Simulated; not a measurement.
Program: an electronic-structure code.

The input (input.yaml):

```yaml
crystal:
  periodic: [false, false, false]
  atoms:
    - { symbol: C, position_ang: [-1.1297, 1.2603, 0.7147] }
    - { symbol: O, position_ang: [0.1472, 1.1917, 0.2095] }
    - { symbol: C, position_ang: [0.7484, -0.0394, 0.5521] }
    - { symbol: C, position_ang: [0.371, -1.2009, -0.3071] }
    - { symbol: "N", position_ang: [0.429, -0.93, -1.7535] }
    - { symbol: H, position_ang: [-1.1974, 1.21, 1.7899] }
    - { symbol: H, position_ang: [-1.5263, 2.3031, 0.454] }
    - { symbol: H, position_ang: [-1.7938, 0.5821, 0.2284] }
    - { symbol: H, position_ang: [0.632, -0.2374, 1.6723] }
    - { symbol: H, position_ang: [1.8597, 0.1005, 0.4384] }
    - { symbol: H, position_ang: [-0.7663, -1.4255, -0.0755] }
    - { symbol: H, position_ang: [0.8861, -2.1064, -0.0444] }
    - { symbol: H, position_ang: [1.3627, -0.7381, -1.9673] }
    - { symbol: H, position_ang: [-0.0355, 0.0009, -1.8824] }
magnetization:
  spin_polarized: true
  initial_magnetization: 1
basis:
  gaussian: { orbitals: def2-SVP }
hamiltonian:
  xc: { name: BHLYP }
neb:
  order_check: false
  images: 7
  f_tol: 0.03
  max_iterations: 8
  final_atoms:
    - { symbol: C, position_ang: [-1.1297, 1.2603, 0.7147] }
    - { symbol: O, position_ang: [0.1472, 1.1917, 0.2095] }
    - { symbol: C, position_ang: [0.7484, -0.0394, 0.5521] }
    - { symbol: C, position_ang: [0.371, -1.2009, -0.3071] }
    - { symbol: "N", position_ang: [0.429, -0.93, -1.7535] }
    - { symbol: H, position_ang: [-1.1974, 1.21, 1.7899] }
    - { symbol: H, position_ang: [-1.5263, 2.3031, 0.454] }
    - { symbol: H, position_ang: [-1.7938, 0.5821, 0.2284] }
    - { symbol: H, position_ang: [0.632, -0.2374, 1.6723] }
    - { symbol: H, position_ang: [1.8597, 0.1005, 0.4384] }
    - { symbol: H, position_ang: [-0.20589, -1.74364, -1.88197] }
    - { symbol: H, position_ang: [0.8861, -2.1064, -0.0444] }
    - { symbol: H, position_ang: [1.3627, -0.7381, -1.9673] }
    - { symbol: H, position_ang: [-0.0355, 0.0009, -1.8824] }
  initial_path:
    images:
      - { positions_ang: [[-1.1297, 1.2603, 0.7147], [0.1472, 1.1917, 0.2095], [0.7484, -0.0394, 0.5521], [0.371, -1.2009, -0.3071], [0.429, -0.93, -1.7535], [-1.1974, 1.21, 1.7899], [-1.5263, 2.3031, 0.454], [-1.7938, 0.5821, 0.2284], [0.632, -0.2374, 1.6723], [1.8597, 0.1005, 0.4384], [-0.7663, -1.4255, -0.0755], [0.8861, -2.1064, -0.0444], [1.3627, -0.7381, -1.9673], [-0.0355, 0.0009, -1.8824]] }
      - { positions_ang: [[-1.12700201, 1.27211143, 0.72900937], [0.14450125, 1.19810719, 0.21171306], [0.75092734, -0.02751714, 0.56394269], [0.36644703, -1.20022679, -0.27569357], [0.40909034, -0.9483191, -1.72542627], [-1.18350409, 1.23585448, 1.80497026], [-1.52774854, 2.31076497, 0.45896522], [-1.79498052, 0.58715352, 0.25873673], [0.64641886, -0.21087889, 1.68731273], [1.86060386, 0.11188204, 0.43692787], [-0.72521938, -1.47826222, -0.30178823], [0.88548571, -2.10149093, -0.00667459], [1.34009458, -0.75841532, -1.9513179], [-0.05801444, -0.01986326, -1.86157739]] }
      - { positions_ang: [[-1.12430403, 1.28392286, 0.74331875], [0.1418025, 1.20451439, 0.21392612], [0.75345468, -0.01563429, 0.57578538], [0.36189407, -1.19955358, -0.24428713], [0.38918068, -0.9666382, -1.69735254], [-1.16960817, 1.26170896, 1.82004052], [-1.52919707, 2.31842994, 0.46393045], [-1.79616103, 0.59220704, 0.28907346], [0.66083772, -0.18435777, 1.70232546], [1.86150773, 0.12326408, 0.43545575], [-0.68413877, -1.53102443, -0.52807645], [0.88487141, -2.09658185, 0.03105082], [1.31748916, -0.77873064, -1.93533579], [-0.08052888, -0.04062651, -1.84075478]] }
      - { positions_ang: [[-1.12160604, 1.29573429, 0.75762812], [0.13910375, 1.21092158, 0.21613917], [0.75598203, -0.00375143, 0.58762807], [0.3573411, -1.19888037, -0.2128807], [0.36927103, -0.9849573, -1.6692788], [-1.15571226, 1.28756343, 1.83511078], [-1.53064561, 2.3260949, 0.46889567], [-1.79734155, 0.59726057, 0.31941019], [0.67525658, -0.15783666, 1.71733819], [1.86241159, 0.13464612, 0.43398362], [-0.64305815, -1.58378665, -0.75436468], [0.88425712, -2.09167278, 0.06877623], [1.29488373, -0.79904596, -1.91935369], [-0.10304332, -0.06138977, -1.81993217]] }
      - { positions_ang: [[-1.11890806, 1.30754572, 0.7719375], [0.136405, 1.21732878, 0.21835223], [0.75850937, 0.00813143, 0.59947076], [0.35278814, -1.19820716, -0.18147427], [0.34936137, -1.0032764, -1.64120507], [-1.14181635, 1.31341791, 1.85018104], [-1.53209414, 2.33375987, 0.47386089], [-1.79852206, 0.60231409, 0.34974691], [0.68967545, -0.13131554, 1.73235091], [1.86331545, 0.14602817, 0.43251149], [-0.60197754, -1.63654886, -0.98065291], [0.88364282, -2.0867637, 0.10650164], [1.27227831, -0.81936128, -1.90337159], [-0.12555776, -0.08215302, -1.79910956]] }
      - { positions_ang: [[-1.12160604, 1.29573429, 0.75762812], [0.13910375, 1.21092158, 0.21613917], [0.75598203, -0.00375143, 0.58762807], [0.3573411, -1.19888037, -0.2128807], [0.36927103, -0.9849573, -1.6692788], [-1.15571226, 1.28756343, 1.83511078], [-1.53064561, 2.3260949, 0.46889567], [-1.79734155, 0.59726057, 0.31941019], [0.67525658, -0.15783666, 1.71733819], [1.86241159, 0.13464612, 0.43398362], [-0.50295565, -1.66332165, -1.20598218], [0.88425712, -2.09167278, 0.06877623], [1.29488373, -0.79904596, -1.91935369], [-0.10304332, -0.06138977, -1.81993217]] }
      - { positions_ang: [[-1.12430403, 1.28392286, 0.74331875], [0.1418025, 1.20451439, 0.21392612], [0.75345468, -0.01563429, 0.57578538], [0.36189407, -1.19955358, -0.24428713], [0.38918068, -0.9666382, -1.69735254], [-1.16960817, 1.26170896, 1.82004052], [-1.52919707, 2.31842994, 0.46393045], [-1.79616103, 0.59220704, 0.28907346], [0.66083772, -0.18435777, 1.70232546], [1.86150773, 0.12326408, 0.43545575], [-0.40393377, -1.69009443, -1.43131145], [0.88487141, -2.09658185, 0.03105082], [1.31748916, -0.77873064, -1.93533579], [-0.08052888, -0.04062651, -1.84075478]] }
      - { positions_ang: [[-1.12700201, 1.27211143, 0.72900937], [0.14450125, 1.19810719, 0.21171306], [0.75092734, -0.02751714, 0.56394269], [0.36644703, -1.20022679, -0.27569357], [0.40909034, -0.9483191, -1.72542627], [-1.18350409, 1.23585448, 1.80497026], [-1.52774854, 2.31076497, 0.45896522], [-1.79498052, 0.58715352, 0.25873673], [0.64641886, -0.21087889, 1.68731273], [1.86060386, 0.11188204, 0.43692787], [-0.30491188, -1.71686722, -1.65664073], [0.88548571, -2.10149093, -0.00667459], [1.34009458, -0.75841532, -1.9513179], [-0.05801444, -0.01986326, -1.86157739]] }
      - { positions_ang: [[-1.1297, 1.2603, 0.7147], [0.1472, 1.1917, 0.2095], [0.7484, -0.0394, 0.5521], [0.371, -1.2009, -0.3071], [0.429, -0.93, -1.7535], [-1.1974, 1.21, 1.7899], [-1.5263, 2.3031, 0.454], [-1.7938, 0.5821, 0.2284], [0.632, -0.2374, 1.6723], [1.8597, 0.1005, 0.4384], [-0.20589, -1.74364, -1.88197], [0.8861, -2.1064, -0.0444], [1.3627, -0.7381, -1.9673], [-0.0355, 0.0009, -1.8824]] }
```

Command:

```bash
$ dft run input.yaml --threads 2 --pin off --max-ram 3072MiB --backend cpu --events-out ev --progress --plain --runs-dir out
```

Problem. What does the program answer?

Solution. The program refused the input.

```
Error: a molecule whose nuclei and cores have a total charge of 42 cannot have a net charge of 0 together with 1 unpaired electrons
```

The BHLYP/def2-SVP path search behind this (14 atoms in its input) lasted 0.04 s of wall time on 2 threads of Intel Xeon Platinum 8488C (Sapphire Rapids), with a peak memory of 0.052 GiB. The host was shared, so the time is rough. The program was a development build.
